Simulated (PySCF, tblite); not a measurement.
# CH₆OSi: changes of charge

What do calculations give for the changes of charge of CH₆OSi (`CO[SiH3]`)?

Programs: tblite 0.8.0 and PySCF 2.14.0, with routines of our own; each step states its level. All values are computed. Atoms count from 0.

## (1) The system as given

9 atoms, charge 0, multiplicity 1; geometry from: start built from the parent or by distance geometry.

## (2) Optimising the geometry with GFN2-xTB

The job: settings as JSON, then the geometry in Å.

```
{"job": {"kind": "relax", "xc": "GFN2-xTB", "basis": "xTB"}, "charge": 0, "multiplicity": 1}
C      1.258600    -0.173600     0.072000
O      0.291700     0.369000    -0.843200
Si    -1.210500     0.171700    -0.063100
H      1.726200    -0.988000    -0.459200
H      2.014400     0.628500     0.202900
H      0.768000    -0.415400     1.031700
H     -1.097300    -0.724900     1.071400
H     -2.122800    -0.334800    -1.081600
H     -1.601100     1.479400     0.445900
```

Launch:

```console
$ OMP_NUM_THREADS=1 python redox_run.py task.json out
```

One launch serves the whole session: the jobs run in the order shown.

What it wrote:

```text
step      E/eV     max force
  0    -299.73831    2.812
  1    -299.91920    1.601
  2    -300.02618    1.229
  3    -300.07546    0.948
  4    -300.15500    0.724
  5    -300.18384    0.616
  6    -300.21281    0.495
  7    -300.23807    0.452
  8    -300.26259    0.441
  9    -300.28111    0.401
 10    -300.29781    0.350
 11    -300.31149    0.411
 12    -300.32441    0.325
 13    -300.33454    0.300
 14    -300.34138    0.332
 15    -300.34685    0.242
 16    -300.35004    0.131
 17    -300.35154    0.121
 18    -300.35259    0.109
 19    -300.35416    0.152
 20    -300.35641    0.176
 21    -300.35875    0.143
 22    -300.36063    0.147
 23    -300.36190    0.127
 24    -300.36296    0.102
 25    -300.36424    0.094
 26    -300.36561    0.111
 27    -300.36701    0.136
 28    -300.36863    0.145
 29    -300.37086    0.156
 30    -300.37407    0.203
 31    -300.37794    0.190
 32    -300.38190    0.187
 33    -300.38552    0.168
 34    -300.38832    0.197
 35    -300.39037    0.177
 36    -300.39344    0.106
 37    -300.39573    0.084
 38    -300.39653    0.073
 39    -300.39721    0.058
 40    -300.39774    0.052
 41    -300.39813    0.059
 42    -300.39829    0.042
 43    -300.39837    0.027
 44    -300.39844    0.022
 45    -300.39853    0.027
 46    -300.39861    0.029
 47    -300.39868    0.023
 48    -300.39874    0.025
 49    -300.39881    0.027
 50    -300.39889    0.026
 51    -300.39899    0.023
 52    -300.39909    0.027
 53    -300.39918    0.037
 54    -300.39931    0.045
 55    -300.39953    0.049
 56    -300.39983    0.051
 57    -300.40016    0.049
 58    -300.40047    0.052
 59    -300.40080    0.062
 60    -300.40127    0.066
 61    -300.40205    0.096
 62    -300.40315    0.117
 63    -300.40430    0.114
 64    -300.40510    0.068
 65    -300.40526    0.124
 66    -300.40572    0.083
 67    -300.40614    0.048
 68    -300.40656    0.053
 69    -300.40674    0.025
 70    -300.40691    0.020
 71    -300.40697    0.021
 72    -300.40699    0.012
 73    -300.40700    0.009
```

Along the way: (not every step is listed)

```csv
step,energy from step 0 (eV),largest force (eV/Å)
0,0.0000,2.8124
1,-0.1809,1.6013
2,-0.2879,1.2293
3,-0.3372,0.9483
4,-0.4167,0.7236
5,-0.4455,0.6156
6,-0.4745,0.4947
7,-0.4998,0.4519
8,-0.5243,0.4413
14,-0.6031,0.3324
20,-0.6181,0.1761
26,-0.6273,0.1108
32,-0.6436,0.1873
38,-0.6582,0.0730
44,-0.6601,0.0223
50,-0.6606,0.0257
56,-0.6615,0.0512
62,-0.6648,0.1167
68,-0.6683,0.0528
69,-0.6684,0.0254
70,-0.6686,0.0196
71,-0.6687,0.0208
72,-0.6687,0.0121
73,-0.6687,0.0088
```

Distances of close pairs at the start and the end, largest changes first:

```csv
bond,before (Å),after (Å),change (Å)
O1–Si2,1.704,1.621,-0.084
C0–O1,1.438,1.393,-0.045
C0–H4,1.110,1.093,-0.017
Si2–H6,1.450,1.467,+0.016
C0–H3,1.079,1.091,+0.012
C0–H5,1.105,1.093,-0.012
Si2–H8,1.457,1.467,+0.010
Si2–H7,1.458,1.452,-0.006
```

The next job starts from the end point, and lists it.

## (3) Harmonic vibrations with GFN2-xTB

The job: settings as JSON, then the geometry in Å.

```
{"job": {"kind": "ir", "xc": "GFN2-xTB", "basis": "xTB"}, "charge": 0, "multiplicity": 1}
C      1.359986    -0.204492     0.063204
O      0.121813    -0.290343    -0.568549
Si    -1.336815     0.178030    -0.039974
H      2.115103    -0.608642    -0.612846
H      1.610321     0.833440     0.297932
H      1.365397    -0.782231     0.991075
H     -1.708746    -0.515425     1.197970
H     -2.133069    -0.216812    -1.188265
H     -1.366866     1.618463     0.236332
```

What it wrote:

```text
mode    cm-1     km/mol
  1      98.4      0.35
  2     162.0      1.86
  3     229.2      7.29
  4     599.8     73.94
  5     626.8     70.01
  6     745.8    232.58
  7     764.1     59.68
  8     807.0    291.34
  9     842.7    291.60
 10    1134.3      1.53
 11    1141.0     41.23
 12    1167.0    166.15
 13    1420.6      0.01
 14    1486.3      4.47
 15    1489.3      1.96
 16    2206.8    418.77
 17    2242.0    198.68
 18    2360.1    256.80
 19    2943.5     43.61
 20    2956.7     41.47
 21    2987.7     27.74
ZPE 169.934  H(298)-E 186.653  G(298)-E 98.042 kJ/mol  S 297.20 J/(mol K)
```

Which atoms move in the most intense modes:

```csv
cm⁻¹,km/mol,atoms
600,73.9,"H6 44 %, H8 41 %"
746,232.6,"H7 60 %, H8 18 %, H6 16 %"
807,291.3,"H6 28 %, H8 26 %, H7 26 %, Si2 15 %"
843,291.6,"H8 43 %, H6 43 %"
1167,166.2,"O1 49 %, C0 28 %, H3 13 %"
2207,418.8,"H8 49 %, H6 47 %"
2242,198.7,"H6 50 %, H8 48 %"
2360,256.8,H7 97 %
```

## (4) Geometry optimisation at PBE0-D3(BJ)/def2-SVP

The job, as its differences from that of step 3:

```diff
@@ -1,2 +1,2 @@
-{"job": {"kind": "ir", "xc": "GFN2-xTB", "basis": "xTB"}, "charge": 0, "multiplicity": 1}
+{"job": {"xc": "PBE0", "basis": "def2-SVP", "d3": "d3bj", "grid": 1, "kind": "geom"}, "charge": 0, "multiplicity": 1}
 C      1.359986    -0.204492     0.063204
```

What it wrote:

```text
step   0  E = -406.00418370  max force = 0.024364
step   1  E = -406.00865954  max force = 0.005186
step   2  E = -406.00890999  max force = 0.000667
step   3  E = -406.00893233  max force = 0.000216
step   4  E = -406.00893543  max force = 0.000058
optimisation converged
```

Run time: 7.2 s. Hardware: 1 thread of Arm Neoverse V2, shared host.

Step by step:

```csv
step,energy from step 0 (eV),largest force component (eV/Å)
0,0.0000,1.2528
1,-0.1218,0.2667
2,-0.1286,0.0343
3,-0.1292,0.0111
4,-0.1293,0.0030
```

Close pairs (by a distance rule), those that changed most:

```csv
bond,before (Å),after (Å),change (Å)
O1–Si2,1.621,1.662,+0.042
Si2–H7,1.452,1.487,+0.035
Si2–H6,1.467,1.498,+0.031
Si2–H8,1.467,1.498,+0.031
C0–H5,1.093,1.106,+0.013
C0–H4,1.093,1.106,+0.013
C0–H3,1.091,1.101,+0.010
C0–O1,1.393,1.399,+0.006
```

The final coordinates are the input of the step that follows.

```csv
at the end point,value
point group (found at 0.08 Å tolerance),Cs
"rotational constants (GHz, main isotopes)","34.088, 5.519, 5.197"
dipole moment (D),1.11
```

## (5) Harmonic vibrations (CH6OSi): PBE0-D3(BJ)/def2-SVP

The job: settings as JSON, then the geometry in Å.

```
{"job": {"xc": "PBE0", "basis": "def2-SVP", "d3": "d3bj", "grid": 2, "kind": "hessian"}, "charge": 0, "multiplicity": 1}
C      1.360214    -0.187044     0.095167
O      0.179989    -0.338790    -0.640419
Si    -1.316644     0.144334    -0.101981
H      2.200985    -0.575042    -0.499792
H      1.572228     0.873060     0.330183
H      1.332022    -0.747854     1.048324
H     -1.687408    -0.568206     1.162452
H     -2.283614    -0.190489    -1.180845
H     -1.337086     1.617071     0.171628
```

What it wrote:

```text
coarse grid: 7520 points
cycle   1  E = -405.8838334367  dE =  4.881e-02  |g| = 5.935e-01  |ddm| = 2.668e+00
cycle   2  E = -405.7587730216  dE =  1.251e-01  |g| = 9.923e-01  |ddm| = 1.383e+00
cycle   3  E = -405.9514193133  dE = -1.926e-01  |g| = 3.903e-02  |ddm| = 9.423e-01
cycle   4  E = -405.9517363705  dE = -3.171e-04  |g| = 6.760e-03  |ddm| = 3.857e-02
cycle   5  E = -405.9517459869  dE = -9.616e-06  |g| = 1.848e-03  |ddm| = 8.338e-03
final grid: 66576 points
cycle   6  E = -406.0088965659  dE = -7.391e-06  |g| = 6.341e-03  |ddm| = 1.333e-02
cycle   7  E = -406.0088875013  dE =  9.065e-06  |g| = 9.474e-03  |ddm| = 1.085e-02
cycle   8  E = -406.0089040667  dE = -1.657e-05  |g| = 5.785e-04  |ddm| = 6.818e-03
cycle   9  E = -406.0089041507  dE = -8.396e-08  |g| = 9.494e-05  |ddm| = 6.558e-04
cycle  10  E = -406.0089041528  dE = -2.107e-09  |g| = 2.061e-05  |ddm| = 1.010e-04
cycle  11  E = -406.0089041529  dE = -1.112e-10  |g| = 3.053e-06  |ddm| = 3.110e-05
cycle  12  E = -406.0089041529  dE = -2.615e-12  |g| = 3.002e-07  |ddm| = 4.228e-06
converged SCF energy = -406.0089041529

mode    cm-1
  1     106.6
  2     135.1
  3     214.1
  4     714.7
  5     731.5
  6     780.7
  7     932.9
  8     952.6
  9     985.4
 10    1178.4
 11    1180.4
 12    1228.9
 13    1474.1
 14    1477.3
 15    1478.8
 16    2210.4
 17    2215.7
 18    2275.6
 19    3005.8
 20    3080.6
 21    3138.0
ZPE 176.434  H(298)-E 192.707  G(298)-E 104.355 kJ/mol  S 296.34 J/(mol K)
```

Wall time 53 s (1 thread of Arm Neoverse V2, shared host); peak memory 1.1 GiB.

Zero-point energy 176.43 kJ/mol (xTB gave 169.93).

## (6) Single point (CH₆OSi): wB97X-D3(BJ)/ma-def2-TZVP

Geometry: PBE0-D3(BJ)/def2-SVP.

The job, as its differences from that of step 5:

```diff
@@ -1,2 +1,2 @@
-{"job": {"xc": "PBE0", "basis": "def2-SVP", "d3": "d3bj", "grid": 2, "kind": "hessian"}, "charge": 0, "multiplicity": 1}
+{"job": {"kind": "sp", "xc": "wB97X", "basis": "ma-def2-TZVP", "d3": "d3bj", "grid": 2}, "charge": 0, "multiplicity": 1}
 C      1.360214    -0.187044     0.095167
```

What it wrote:

```text
coarse grid: 7520 points
cycle   1  E = -406.4979847566  dE =  4.104e-02  |g| = 6.296e-01  |ddm| = 1.966e+00
cycle   2  E = -406.4836896479  dE =  1.430e-02  |g| = 7.308e-01  |ddm| = 6.408e-01
cycle   3  E = -406.5719996735  dE = -8.831e-02  |g| = 3.859e-02  |ddm| = 3.243e-01
cycle   4  E = -406.5723782438  dE = -3.786e-04  |g| = 1.365e-02  |ddm| = 4.280e-02
cycle   5  E = -406.5724220137  dE = -4.377e-05  |g| = 3.026e-03  |ddm| = 1.340e-02
cycle   6  E = -406.5724246853  dE = -2.672e-06  |g| = 8.640e-04  |ddm| = 3.629e-03
final grid: 66576 points
cycle   7  E = -406.5720290945  dE = -1.995e-05  |g| = 4.330e-03  |ddm| = 1.735e-02
cycle   8  E = -406.5720285212  dE =  5.733e-07  |g| = 4.673e-03  |ddm| = 3.822e-03
cycle   9  E = -406.5720318971  dE = -3.376e-06  |g| = 2.617e-04  |ddm| = 1.900e-03
cycle  10  E = -406.5720319106  dE = -1.353e-08  |g| = 9.884e-05  |ddm| = 2.787e-04
cycle  11  E = -406.5720319131  dE = -2.442e-09  |g| = 1.971e-05  |ddm| = 8.211e-05
converged SCF energy = -406.5720319131
```

It took 3.8 s on 1 thread of Arm Neoverse V2, shared host; peak memory 0.57 GiB.

## (7) Single point (CH₆OSi+ (doublet)): wB97X-D3(BJ)/ma-def2-TZVP

Geometry: PBE0-D3(BJ)/def2-SVP, that of another charge or spin state.

The job, as its differences from that of step 6:

```diff
@@ -1,2 +1,2 @@
-{"job": {"kind": "sp", "xc": "wB97X", "basis": "ma-def2-TZVP", "d3": "d3bj", "grid": 2}, "charge": 0, "multiplicity": 1}
+{"job": {"kind": "sp", "xc": "wB97X", "basis": "ma-def2-TZVP", "d3": "d3bj", "grid": 2}, "charge": 1, "multiplicity": 2}
 C      1.360214    -0.187044     0.095167
```

What it wrote:

```text
final grid: 66576 points
cycle   1  E = -406.1784621559  dE = -5.618e-10  |g| = 2.611e-05  |ddm| = 3.234e-05
converged SCF energy = -406.1784621559
```

Run time: 24 s. Hardware: 1 thread of Arm Neoverse V2, shared host; peak memory 0.61 GiB.

## (8) Geometry optimisation with GFN2-xTB

This step treats CH6OSi+ (doublet), labelled `C[O+][SiH3]` (the label fixes atoms and charge, not where charge and spin sit).

The job: settings as JSON, then the geometry in Å.

```
{"job": {"kind": "relax", "xc": "GFN2-xTB", "basis": "xTB"}, "charge": 1, "multiplicity": 2}
C      1.376500    -0.193200     0.089900
O      0.169300    -0.330100    -0.663400
Si    -1.299200     0.136700    -0.098800
H      2.198500    -0.560400    -0.520400
H      1.569000     0.869200     0.341500
H      1.321000    -0.749600     1.039500
H     -1.687000    -0.562400     1.151400
H     -2.272200    -0.181500    -1.175800
H     -1.328100     1.610200     0.170400
```

What it wrote:

```text
step      E/eV     max force
  0    -286.02190    1.796
  1    -286.08102    1.256
  2    -286.14652    0.616
  3    -286.16475    0.601
  4    -286.21173    0.446
  5    -286.22579    0.376
  6    -286.24767    0.387
  7    -286.26093    0.364
  8    -286.27468    0.264
  9    -286.28371    0.266
 10    -286.29189    0.252
 11    -286.30077    0.327
 12    -286.31252    0.391
 13    -286.32424    0.350
 14    -286.33472    0.335
 15    -286.34558    0.297
 16    -286.35501    0.278
 17    -286.36171    0.263
 18    -286.36585    0.174
 19    -286.36808    0.095
 20    -286.36951    0.089
 21    -286.37059    0.077
 22    -286.37147    0.086
 23    -286.37249    0.104
 24    -286.37419    0.137
 25    -286.37726    0.178
 26    -286.38302    0.248
 27    -286.39271    0.452
 28    -286.40392    0.500
 29    -286.41573    0.310
 30    -286.42522    0.421
 31    -286.43894    0.465
 32    -286.44913    0.409
 33    -286.45832    0.286
 34    -286.46634    0.244
 35    -286.47083    0.179
 36    -286.47571    0.167
 37    -286.47834    0.180
 38    -286.48139    0.131
 39    -286.48313    0.115
 40    -286.48408    0.072
 41    -286.48456    0.063
 42    -286.48496    0.067
 43    -286.48552    0.065
 44    -286.48620    0.079
 45    -286.48692    0.076
 46    -286.48759    0.070
 47    -286.48820    0.071
 48    -286.48868    0.069
 49    -286.48901    0.056
 50    -286.48928    0.059
 51    -286.48953    0.059
 52    -286.48976    0.049
 53    -286.48999    0.052
 54    -286.49024    0.054
 55    -286.49052    0.054
 56    -286.49077    0.048
 57    -286.49089    0.029
 58    -286.49093    0.009
```

The steps of the relaxation: (not every step is listed)

```csv
step,energy from step 0 (eV),largest force (eV/Å)
0,0.0000,1.7962
1,-0.0591,1.2564
2,-0.1246,0.6160
3,-0.1429,0.6009
4,-0.1898,0.4464
5,-0.2039,0.3762
6,-0.2258,0.3875
7,-0.2390,0.3644
8,-0.2528,0.2640
12,-0.2906,0.3911
16,-0.3331,0.2783
20,-0.3476,0.0892
24,-0.3523,0.1374
28,-0.3820,0.5001
32,-0.4272,0.4090
36,-0.4538,0.1671
40,-0.4622,0.0722
44,-0.4643,0.0795
48,-0.4668,0.0691
52,-0.4679,0.0489
53,-0.4681,0.0520
54,-0.4683,0.0545
55,-0.4686,0.0545
56,-0.4689,0.0483
57,-0.4690,0.0291
58,-0.4690,0.0092
```

Close pairs (by a distance rule), those that changed most:

```csv
bond,before (Å),after (Å),change (Å)
C0–O1,1.430,1.374,-0.056
O1–Si2,1.641,1.604,-0.038
Si2–H6,1.484,1.454,-0.030
C0–H3,1.088,1.100,+0.013
C0–H5,1.102,1.091,-0.011
C0–H4,1.109,1.100,-0.008
Si2–H7,1.486,1.493,+0.007
Si2–H8,1.498,1.494,-0.004
```

The next job starts from the end point, and lists it.

## (9) Infrared spectrum with GFN2-xTB

The job: settings as JSON, then the geometry in Å.

```
{"job": {"kind": "ir", "xc": "GFN2-xTB", "basis": "xTB"}, "charge": 1, "multiplicity": 2}
C      1.423431    -0.185390     0.109055
O      0.145115     0.183361    -0.232542
Si    -1.431322     0.129627     0.056129
H      1.891746    -0.688884    -0.749938
H      2.024693     0.721653     0.272398
H      1.454917    -0.826564     0.991218
H     -1.876292    -0.648976     1.201159
H     -1.882611    -0.243737    -1.317547
H     -1.701868     1.597937     0.004426
```

What it wrote:

```text
mode    cm-1     km/mol
  1     112.1      3.54
  2     194.2     18.96
  3     197.9     39.86
  4     456.0      2.18
  5     525.8     63.31
  6     571.2      1.18
  7     586.3    155.39
  8     712.2     17.98
  9     727.4     79.48
 10    1032.5      3.26
 11    1098.4     35.99
 12    1176.8     94.76
 13    1320.3     86.32
 14    1355.4    180.15
 15    1407.0     45.71
 16    1883.0     27.57
 17    2016.1    147.73
 18    2358.9    117.66
 19    2858.4     28.89
 20    2895.2    163.97
 21    2995.8      5.38
ZPE 158.391  H(298)-E 176.100  G(298)-E 84.518 kJ/mol  S 307.17 J/(mol K)
```

Which atoms move in the most intense modes:

```csv
cm⁻¹,km/mol,atoms
586,155.4,"H8 44 %, H7 44 %"
727,79.5,"Si2 43 %, C0 29 %, O1 14 %"
1177,94.8,"O1 53 %, C0 32 %"
1320,86.3,"H5 52 %, H4 22 %, H3 22 %"
1355,180.2,"H3 40 %, H4 40 %"
2016,147.7,"H7 50 %, H8 47 %"
2359,117.7,H6 97 %
2895,164.0,"H3 49 %, H4 46 %"
```

## (10) Relaxing the molecule at PBE0-D3(BJ)/def2-SVP

This step treats CH₆OSi+ (doublet), labelled `C[O+][SiH3]` (the label fixes atoms and charge, not where charge and spin sit).

The job, as its differences from that of step 9:

```diff
@@ -1,2 +1,2 @@
-{"job": {"kind": "ir", "xc": "GFN2-xTB", "basis": "xTB"}, "charge": 1, "multiplicity": 2}
+{"job": {"xc": "PBE0", "basis": "def2-SVP", "d3": "d3bj", "grid": 1, "kind": "geom"}, "charge": 1, "multiplicity": 2}
 C      1.423431    -0.185390     0.109055
```

What it wrote:

```text
step   0  E = -405.63389683  max force = 0.053474
step   1  E = -405.64380671  max force = 0.019909
step   2  E = -405.64574087  max force = 0.005133
step   3  E = -405.64606282  max force = 0.002301
step   4  E = -405.64608770  max force = 0.000736
step   5  E = -405.64609084  max force = 0.000205
optimisation converged
```

It took 15 s on 1 thread of Arm Neoverse V2, shared host.

Step by step:

```csv
step,energy from step 0 (eV),largest force component (eV/Å)
0,0.0000,2.7497
1,-0.2697,1.0238
2,-0.3223,0.2639
3,-0.3311,0.1183
4,-0.3317,0.0378
5,-0.3318,0.0105
```

Distances of close pairs at the start and the end, largest changes first:

```csv
bond,before (Å),after (Å),change (Å)
O1–Si2,1.604,1.786,+0.182
Si2–H6,1.454,1.479,+0.025
C0–H3,1.100,1.122,+0.021
C0–H4,1.100,1.121,+0.021
C0–O1,1.374,1.357,-0.017
C0–H5,1.091,1.099,+0.008
Si2–H8,1.494,1.487,-0.007
Si2–H7,1.493,1.488,-0.006
```

The final coordinates are the input of the step that follows.

```csv
at the end point,value
point group (found at 0.08 Å tolerance),Cs
"rotational constants (GHz, main isotopes)","36.814, 4.947, 4.737"
⟨S²⟩,0.755
```

## (11) Harmonic vibrations (CH₆OSi+ (doublet), C[O+][SiH3]): PBE0-D3(BJ)/def2-SVP

The job: settings as JSON, then the geometry in Å.

```
{"job": {"xc": "PBE0", "basis": "def2-SVP", "d3": "d3bj", "grid": 2, "kind": "hessian"}, "charge": 1, "multiplicity": 2}
C      1.359373    -0.249764     0.200860
O      0.299961     0.325862    -0.420891
Si    -1.454761     0.256725    -0.097282
H      1.947359    -0.797673    -0.581593
H      2.094607     0.565036     0.430820
H      1.115441    -0.872401     1.072803
H     -1.617028    -0.599262     1.098319
H     -1.913013    -0.303704    -1.396809
H     -1.727140     1.709290     0.065378
```

What it wrote:

```text
coarse grid: 7520 points
cycle   1  E = -405.5452775668  dE =  3.298e-01  |g| = 2.763e-01  |ddm| = 1.876e+00
cycle   2  E = -405.5035991458  dE =  4.168e-02  |g| = 4.619e-01  |ddm| = 5.144e-01
cycle   3  E = -405.5873926620  dE = -8.379e-02  |g| = 3.878e-02  |ddm| = 3.040e-01
cycle   4  E = -405.5885118044  dE = -1.119e-03  |g| = 2.708e-02  |ddm| = 6.757e-02
cycle   5  E = -405.5889399394  dE = -4.281e-04  |g| = 7.312e-03  |ddm| = 3.068e-02
cycle   6  E = -405.5889837030  dE = -4.376e-05  |g| = 2.856e-03  |ddm| = 1.126e-02
cycle   7  E = -405.5889890208  dE = -5.318e-06  |g| = 1.009e-03  |ddm| = 3.811e-03
final grid: 66576 points
cycle   8  E = -405.6460583248  dE = -3.721e-06  |g| = 5.969e-03  |ddm| = 9.785e-03
cycle   9  E = -405.6460341535  dE =  2.417e-05  |g| = 9.949e-03  |ddm| = 9.724e-03
cycle  10  E = -405.6460734026  dE = -3.925e-05  |g| = 7.374e-04  |ddm| = 6.141e-03
cycle  11  E = -405.6460737135  dE = -3.109e-07  |g| = 2.076e-04  |ddm| = 7.462e-04
cycle  12  E = -405.6460737482  dE = -3.473e-08  |g| = 7.963e-05  |ddm| = 3.034e-04
cycle  13  E = -405.6460737536  dE = -5.414e-09  |g| = 1.281e-05  |ddm| = 1.422e-04
cycle  14  E = -405.6460737538  dE = -1.960e-10  |g| = 2.982e-06  |ddm| = 3.071e-05
cycle  15  E = -405.6460737539  dE = -1.785e-11  |g| = 1.296e-06  |ddm| = 8.067e-06
converged SCF energy = -405.6460737539

mode    cm-1
  1      53.9
  2     155.7
  3     222.4
  4     494.4
  5     573.6
  6     658.7
  7     828.2
  8     883.9
  9     894.2
 10     974.9
 11     992.7
 12    1168.5
 13    1273.2
 14    1285.7
 15    1466.8
 16    2243.8
 17    2263.0
 18    2330.4
 19    2883.3
 20    2887.3
 21    3186.2
ZPE 165.807  H(298)-E 183.158  G(298)-E 91.414 kJ/mol  S 307.71 J/(mol K)
```

It took 1.8 min on 1 thread of Arm Neoverse V2, shared host; peak memory 1.3 GiB.

Zero-point energy 165.81 kJ/mol (xTB gave 158.39).

## (12) Single point (CH6OSi): wB97X-D3(BJ)/ma-def2-TZVP

Geometry: PBE0-D3(BJ)/def2-SVP, that of another charge or spin state.

The job, as its differences from that of step 11:

```diff
@@ -1,2 +1,2 @@
-{"job": {"xc": "PBE0", "basis": "def2-SVP", "d3": "d3bj", "grid": 2, "kind": "hessian"}, "charge": 1, "multiplicity": 2}
+{"job": {"kind": "sp", "xc": "wB97X", "basis": "ma-def2-TZVP", "d3": "d3bj", "grid": 2}, "charge": 0, "multiplicity": 1}
 C      1.359373    -0.249764     0.200860
```

What it wrote:

```text
coarse grid: 7520 points
cycle   1  E = -406.4586484742  dE =  7.756e-03  |g| = 6.804e-01  |ddm| = 1.944e+00
cycle   2  E = -406.4305163952  dE =  2.813e-02  |g| = 8.339e-01  |ddm| = 7.768e-01
cycle   3  E = -406.5483172405  dE = -1.178e-01  |g| = 3.881e-02  |ddm| = 4.168e-01
cycle   4  E = -406.5487153167  dE = -3.981e-04  |g| = 1.443e-02  |ddm| = 4.306e-02
cycle   5  E = -406.5487633186  dE = -4.800e-05  |g| = 3.348e-03  |ddm| = 1.221e-02
cycle   6  E = -406.5487665916  dE = -3.273e-06  |g| = 9.698e-04  |ddm| = 3.637e-03
final grid: 66576 points
cycle   7  E = -406.5480282422  dE = -1.959e-05  |g| = 4.038e-03  |ddm| = 1.583e-02
cycle   8  E = -406.5480276660  dE =  5.763e-07  |g| = 4.363e-03  |ddm| = 3.646e-03
cycle   9  E = -406.5480306024  dE = -2.936e-06  |g| = 2.855e-04  |ddm| = 1.911e-03
cycle  10  E = -406.5480306187  dE = -1.629e-08  |g| = 8.733e-05  |ddm| = 2.602e-04
cycle  11  E = -406.5480306207  dE = -1.948e-09  |g| = 2.140e-05  |ddm| = 7.960e-05
converged SCF energy = -406.5480306207
```

Run time: 3.7 s. Hardware: 1 thread of Arm Neoverse V2, shared host; peak memory 0.57 GiB.

(Continued in part 2 of 2.)
